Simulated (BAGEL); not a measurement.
# SiH2SF (SMILES F[SiH]S): UHF/STO-3G (density fitting with qzvpp-jkfit)

What is the energy change on altering one bond length of SiH2SF at UHF/STO-3G (density fitting with qzvpp-jkfit)? 

The calculation is run with BAGEL 1.2.2.

3 further runs of the same task are left out: 2 that didn't finish, 1 set aside as unsound or not needed.

**1. The structure to begin with**

SiH2SF has 5 atoms, charge 0, and is taken as a doublet. SMILES: `F[SiH]S`. The shape is that of a PBE0-D4/def2-TZVP optimisation. This is one conformer, not always the lowest.

Bond lengths: F1–Si2 1.603 Å, Si2–S3 2.122 Å, Si2–H4 1.489 Å, S3–H5 1.344 Å. Angles: F1–Si2–S3 112.5°, F1–Si2–H4 107.6°, S3–Si2–H4 105.3°, Si2–S3–H5 95.0°.

**2. A single-point energy at UHF/STO-3G (density fitting with qzvpp-jkfit)**

File job.json:

```json
{ "bagel" : [

{
  "title" : "molecule",
  "basis" : "sto-3g",
  "df_basis" : "qzvpp-jkfit",
  "angstrom" : true,
  "geometry" : [
    { "atom" : "F", "xyz" : [      -1.242300,      -0.527200,       1.134200 ] },
    { "atom" : "Si", "xyz" : [      -0.629400,      -0.168000,      -0.303300 ] },
    { "atom" : "S", "xyz" : [       1.400700,       0.438500,      -0.191800 ] },
    { "atom" : "H", "xyz" : [      -0.621800,      -1.416500,      -1.115500 ] },
    { "atom" : "H", "xyz" : [       1.142700,       1.599500,       0.435000 ] }
  ]
},

{
  "title" : "uhf",
  "nopen" : 1
},

{
  "title" : "print",
  "file" : "orbitals.molden",
  "orbitals" : true
}

]}
```

On the command line:

```
$ BAGEL_NUM_THREADS=1 BAGEL job.json > job.out
```

The log of the run:

```text
* using 1 threads per process

  ===============================================================
  ===============================================================

  *** Geometry ***

  { "atom" : "F", "xyz" : [     -2.347607,     -0.996264,      2.143327 ] },
  { "atom" : "Si", "xyz" : [     -1.189394,     -0.317474,     -0.573154 ] },
  { "atom" : "S", "xyz" : [      2.646939,      0.828645,     -0.362449 ] },
  { "atom" : "H", "xyz" : [     -1.175032,     -2.676797,     -2.107989 ] },
  { "atom" : "H", "xyz" : [      2.159390,      3.022617,      0.822031 ] },

  Number of auxiliary basis functions:      369

  Since a DF basis is specified, we compute 2- and 3-index integrals:
    o Being stored without compression. Storage requirement is 0.002 GB

  Number of basis functions:       25
  Number of electrons      :       41

    * METHOD: MOLECULE                             0.08

  *** Open-shell HF ***

  === Nuclear Repulsion ===
   142.4844046987

      * DIIS with orbital gradients will be used.

  === UHF iteration (sto-3g) ===
      0       -777.88527414          0.02980453           0.02
      1       -777.95560931          0.00649425           0.02
      2       -777.96053212          0.00218802           0.02
      3       -777.96135130          0.00100882           0.02
      4       -777.96171503          0.00018541           0.02
      5       -777.96175383          0.00004981           0.02
      6       -777.96176002          0.00002446           0.02
      7       -777.96176235          0.00001134           0.02
      8       -777.96176287          0.00000237           0.02
      9       -777.96176288          0.00000059           0.02
     10       -777.96176288          0.00000035           0.02
     11       -777.96176288          0.00000012           0.02
     12       -777.96176288          0.00000003           0.02
     13       -777.96176288          0.00000001           0.02
     14       -777.96176288          0.00000001           0.02
    * SCF iteration converged.

    * S^2 (UHF) is 0.7537

    * Permanent dipole moment:
           (    0.412561,    -0.400058,     0.261211) a.u.

    * METHOD: UHF                                  0.37

    * METHOD: PRINT                                0.00

  ===============================================================
```

It took 0.6 s on 1 thread of Arm Neoverse V2, shared host; peak memory 0.08 GiB.

**3. The distorted shape at the same level**

File input.json:

```json
{ "bagel" : [

{
  "title" : "molecule",
  "basis" : "sto-3g",
  "df_basis" : "qzvpp-jkfit",
  "angstrom" : true,
  "geometry" : [
    { "atom" : "F", "xyz" : [      -1.113295,      -1.107723,       0.820787 ] },
    { "atom" : "Si", "xyz" : [      -0.500395,      -0.748523,      -0.616713 ] },
    { "atom" : "S", "xyz" : [       1.529705,      -0.142023,      -0.505213 ] },
    { "atom" : "H", "xyz" : [      -0.492795,      -1.997023,      -1.428913 ] },
    { "atom" : "H", "xyz" : [       1.142700,       1.599500,       0.435000 ] }
  ]
},

{ "title" : "uhf", "nopen" : 1 },

{ "title" : "print", "file" : "orbitals.molden", "orbitals" : true }

]}
```

On the command line:

```
$ BAGEL_NUM_THREADS=1 BAGEL input.json > input.out
```

The log of the run:

```text
* using 1 threads per process

  ===============================================================
  ===============================================================

  *** Geometry ***

  { "atom" : "F", "xyz" : [     -2.103823,     -2.093293,      1.551063 ] },
  { "atom" : "Si", "xyz" : [     -0.945610,     -1.414503,     -1.165419 ] },
  { "atom" : "S", "xyz" : [      2.890724,     -0.268385,     -0.954714 ] },
  { "atom" : "H", "xyz" : [     -0.931248,     -3.773827,     -2.700254 ] },
  { "atom" : "H", "xyz" : [      2.159390,      3.022617,      0.822031 ] },

  Number of auxiliary basis functions:      369

  Since a DF basis is specified, we compute 2- and 3-index integrals:
    o Being stored without compression. Storage requirement is 0.002 GB

  Number of basis functions:       25
  Number of electrons      :       41

    * METHOD: MOLECULE                             0.08

  *** Open-shell HF ***

  === Nuclear Repulsion ===
   139.8430260398

      * DIIS with orbital gradients will be used.

  === UHF iteration (sto-3g) ===
      0       -777.67991127          0.03605011           0.02
      1       -777.79218996          0.01400532           0.02
      2       -777.81721380          0.00553716           0.02
      3       -777.82529425          0.00221470           0.02
      4       -777.83525070          0.00118159           0.02
      5       -777.84239462          0.00094332           0.02
      6       -777.84969365          0.00072361           0.02
      7       -777.85402844          0.00030328           0.02
      8       -777.85418000          0.00010484           0.02
      9       -777.85418796          0.00006109           0.02
     10       -777.85419608          0.00003192           0.02
     11       -777.85419889          0.00001790           0.02
     12       -777.85419914          0.00001340           0.02
     13       -777.85419938          0.00000999           0.02
     14       -777.85419962          0.00000446           0.02
     15       -777.85419966          0.00000146           0.02
     16       -777.85419966          0.00000038           0.02
     17       -777.85419966          0.00000024           0.02
     18       -777.85419966          0.00000012           0.02
     19       -777.85419966          0.00000007           0.02
     20       -777.85419966          0.00000004           0.02
     21       -777.85419966          0.00000003           0.02
     22       -777.85419966          0.00000002           0.02
     23       -777.85419966          0.00000001           0.02
     24       -777.85419966          0.00000001           0.02
    * SCF iteration converged.

    * S^2 (UHF) is 1.3853

    * Permanent dipole moment:
           (    0.364372,    -0.152848,     0.427736) a.u.

    * METHOD: UHF                                  0.58

    * METHOD: PRINT                                0.00

  ===============================================================
```

Wall time 0.82 s (1 thread of Arm Neoverse V2, shared host); peak memory 0.08 GiB.

**4. Outcome**

At UHF/STO-3G (density fitting with qzvpp-jkfit):

| quantity | value |
| --- | --- |
| first shape: total energy | -777.96176 Eh |
| first shape: dipole moment | 1.60 D |
| first shape: ⟨S²⟩ | 0.754 |
| distorted shape: total energy | -777.85420 Eh |
| distorted shape: dipole moment | 1.48 D |
| distorted shape: ⟨S²⟩ | 1.385 |
| energy change with the S3–H5 bond stretched from 1.344 to 2.017 Å | 2.927 eV |

With the S3–H5 bond stretched from 1.344 to 2.017 Å the energy rises by 2.93 eV (67 kcal/mol). The first shape isn't relaxed at this level, so the change isn't measured from a minimum. The minimal basis adds a large error of its own. ⟨S²⟩ (distorted shape) is 1.39 where a pure doublet has 0.75: the reference is spin-contaminated.
